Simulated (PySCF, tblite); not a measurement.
# C₃H₉N: protonation, part 2 of 2

tblite 0.8.0 and PySCF 2.14.0. Atoms count from 0.

## 11. Single point (C3H10N+): wB97X-D3(BJ)/def2-TZVP

Geometry: PBE0-D3(BJ)/def2-SVP.

What the job is given:

```
{"job": {"kind": "sp", "xc": "wB97X", "basis": "def2-TZVP", "d3": "d3bj", "grid": 2}, "charge": 1, "multiplicity": 1}
C     -0.677220     1.178099     0.388855
C     -0.022917     0.018607    -0.331645
C      1.346057    -0.357121     0.194310
N     -0.932343    -1.193312    -0.222667
H     -0.052112     2.073310     0.266933
H     -0.767893     0.986656     1.470055
H     -1.670888     1.418124    -0.019345
H      0.028092     0.222983    -1.412894
H      1.783267    -1.209856    -0.347276
H      1.318783    -0.589252     1.271000
H      2.026889     0.494702     0.060635
H     -0.551569    -2.003852    -0.727506
H     -1.870177    -1.002242    -0.597986
H     -1.049332    -1.474393     0.760570
```

What it wrote:

```text
coarse grid: 10520 points
cycle   1  E = -174.9912134364  dE =  6.537e-01  |g| = 3.682e-01  |ddm| = 2.285e+00
cycle   2  E = -175.0195372063  dE = -2.832e-02  |g| = 2.695e-01  |ddm| = 5.764e-01
cycle   3  E = -175.0338980543  dE = -1.436e-02  |g| = 4.148e-02  |ddm| = 1.486e-01
cycle   4  E = -175.0342787983  dE = -3.807e-04  |g| = 9.810e-03  |ddm| = 5.473e-02
cycle   5  E = -175.0343003595  dE = -2.156e-05  |g| = 3.867e-03  |ddm| = 1.358e-02
cycle   6  E = -175.0343035595  dE = -3.200e-06  |g| = 5.134e-04  |ddm| = 4.698e-03
final grid: 98336 points
cycle   7  E = -175.0181290166  dE = -5.105e-05  |g| = 2.935e-03  |ddm| = 3.001e-02
cycle   8  E = -175.0181303638  dE = -1.347e-06  |g| = 1.865e-03  |ddm| = 3.741e-03
cycle   9  E = -175.0181310702  dE = -7.064e-07  |g| = 2.771e-04  |ddm| = 1.208e-03
cycle  10  E = -175.0181310918  dE = -2.158e-08  |g| = 1.055e-04  |ddm| = 4.216e-04
cycle  11  E = -175.0181310942  dE = -2.455e-09  |g| = 2.400e-05  |ddm| = 8.266e-05
converged SCF energy = -175.0181310942
```

It took 8.1 s on 1 thread of Arm Neoverse V2, shared host; peak memory 0.64 GiB.

## 12. Single point (C₃H₉N): wB97X-D3(BJ)/def2-TZVP in cyclohexane

Geometry: PBE0-D3(BJ)/def2-SVP.

What the job is given:

```
{"job": {"kind": "sp", "xc": "wB97X", "basis": "def2-TZVP", "d3": "d3bj", "grid": 2, "solvent": "cyclohexane"}, "charge": 0, "multiplicity": 1}
C     -0.654975     1.171915     0.367527
C     -0.053908    -0.023678    -0.355586
C      1.334546    -0.352840     0.171469
N     -0.918826    -1.177711    -0.162528
H     -0.023271     2.065691     0.253332
H     -0.763200     0.949318     1.440532
H     -1.653932     1.416171    -0.028675
H      0.054739     0.255915    -1.428083
H      1.766175    -1.217101    -0.358880
H      1.282365    -0.606492     1.241769
H      2.022699     0.495945     0.041533
H     -0.557044    -1.979863    -0.675230
H     -1.845527    -0.991500    -0.541813
```

What it wrote:

```text
final grid: 92968 points
cycle   1  E = -174.6520929460  dE = -9.718e-05  |g| = 6.369e-03  |ddm| = 5.954e-02
cycle   2  E = -174.6521016205  dE = -8.675e-06  |g| = 4.739e-03  |ddm| = 1.237e-02
cycle   3  E = -174.6521062951  dE = -4.675e-06  |g| = 9.047e-04  |ddm| = 4.276e-03
cycle   4  E = -174.6521066997  dE = -4.046e-07  |g| = 3.102e-04  |ddm| = 2.997e-03
cycle   5  E = -174.6521067668  dE = -6.709e-08  |g| = 9.687e-05  |ddm| = 1.396e-03
cycle   6  E = -174.6521067710  dE = -4.277e-09  |g| = 2.817e-05  |ddm| = 2.389e-04
converged SCF energy = -174.6521067710
```

It took 7.2 s on 1 thread of Arm Neoverse V2, shared host; peak memory 0.71 GiB.

## 13. Single point (C₃H₁₀N+): wB97X-D3(BJ)/def2-TZVP in cyclohexane

Geometry: PBE0-D3(BJ)/def2-SVP.

What the job is given:

```
{"job": {"kind": "sp", "xc": "wB97X", "basis": "def2-TZVP", "d3": "d3bj", "grid": 2, "solvent": "cyclohexane"}, "charge": 1, "multiplicity": 1}
C     -0.677220     1.178099     0.388855
C     -0.022917     0.018607    -0.331645
C      1.346057    -0.357121     0.194310
N     -0.932343    -1.193312    -0.222667
H     -0.052112     2.073310     0.266933
H     -0.767893     0.986656     1.470055
H     -1.670888     1.418124    -0.019345
H      0.028092     0.222983    -1.412894
H      1.783267    -1.209856    -0.347276
H      1.318783    -0.589252     1.271000
H      2.026889     0.494702     0.060635
H     -0.551569    -2.003852    -0.727506
H     -1.870177    -1.002242    -0.597986
H     -1.049332    -1.474393     0.760570
```

What it wrote:

```text
final grid: 98336 points
cycle   1  E = -175.0718854259  dE = -4.619e-04  |g| = 9.709e-03  |ddm| = 1.222e-01
cycle   2  E = -175.0719126189  dE = -2.719e-05  |g| = 6.002e-03  |ddm| = 2.489e-02
cycle   3  E = -175.0719205386  dE = -7.920e-06  |g| = 1.443e-03  |ddm| = 5.799e-03
cycle   4  E = -175.0719213110  dE = -7.724e-07  |g| = 3.800e-04  |ddm| = 3.824e-03
cycle   5  E = -175.0719213576  dE = -4.665e-08  |g| = 1.310e-04  |ddm| = 9.232e-04
cycle   6  E = -175.0719213616  dE = -3.971e-09  |g| = 2.133e-05  |ddm| = 1.284e-04
converged SCF energy = -175.0719213616
```

It took 8.1 s on 1 thread of Arm Neoverse V2, shared host; peak memory 0.75 GiB.

## 14. Protonation: wB97X-D3(BJ)/def2-TZVP

This step combines the energies above: geometries from PBE0-D3(BJ)/def2-SVP, zero-point and thermal terms from PBE0-D3(BJ)/def2-SVP.

What the job is given:

```
{"job": {"kind": "pa", "geom": {"xc": "PBE0", "basis": "def2-SVP", "d3": "d3bj", "grid": 1}, "hess": 1, "level": {"xc": "wB97X", "basis": "def2-TZVP", "d3": "d3bj", "solvents": ["cyclohexane"]}}, "charge": 0, "multiplicity": 1}
C     -0.654975     1.171915     0.367527
C     -0.053908    -0.023678    -0.355586
C      1.334546    -0.352840     0.171469
N     -0.918826    -1.177711    -0.162528
H     -0.023271     2.065691     0.253332
H     -0.763200     0.949318     1.440532
H     -1.653932     1.416171    -0.028675
H      0.054739     0.255915    -1.428083
H      1.766175    -1.217101    -0.358880
H      1.282365    -0.606492     1.241769
H      2.022699     0.495945     0.041533
H     -0.557044    -1.979863    -0.675230
H     -1.845527    -0.991500    -0.541813
```

Output (the driver's rows laid out field by field):

```text
protonation site by site, wB97X-D3(BJ)/def2-TZVP // PBE0-D3(BJ)/def2-SVP

row 1
  formula                 C3H10N
  charge                  1
  multiplicity            1
  smiles                  CC(C)[NH3+]
  kept                    yes
  pieces                  1
  point_group             Cs
  atom                    3
  element                 N
  electronic              967.41
  enthalpy                934.59
  free_energy             903.18
  solution                cyclohexane 1037.99
  share_gas               1.0
  share_solution          cyclohexane 1.0
```


Energy given off on adding a proton (kJ/mol, gas phase, 298 K for the thermal columns):

| site | product | electronic | enthalpy | free energy |
| --- | --- | --- | --- | --- |
| N3 | CC(C)[NH3+] | 967.4 | 934.6 | 903.2 |

Free energies in a continuum (kJ/mol, same sign; the bare proton is left unsolvated, so these are no solution acidities or basicities): cyclohexane: N3 1038.0.

## 15. Outcome

This closing draws on all 2 parts.

| quantity | value |
| --- | --- |
| strongest single infrared mode (GFN2-xTB) | 2760 cm⁻¹, 142 km/mol |
| zero-point energy (GFN2-xTB) | 74.4 kcal/mol |
| point group | Cs |
| rotational constants (main isotopes) | 8.41, 8.00, 4.69 GHz |
| proton affinity (−ΔH), N3 (wB97X-D3(BJ)/def2-TZVP) | 934.6 kJ/mol |

In words: All 33 modes are real, so the xTB geometry is a minimum. The strongest single mode, at 2760 cm⁻¹, moves mainly H7. Unscaled tight-binding wavenumbers are off by several per cent, some by more. Its intensities can rank the bands wrongly. Relaxing lowered the energy by 0.029 eV in 3 steps; the close pair that moved most is C2–H9, from 1.086 to 1.101 Å (PBE0/def2-SVP). The proton affinity (−ΔH) at N3 is 934.6 kJ/mol at wB97X-D3(BJ)/def2-TZVP; zero-point and thermal terms move it by -32.8 kJ/mol from the electronic value.
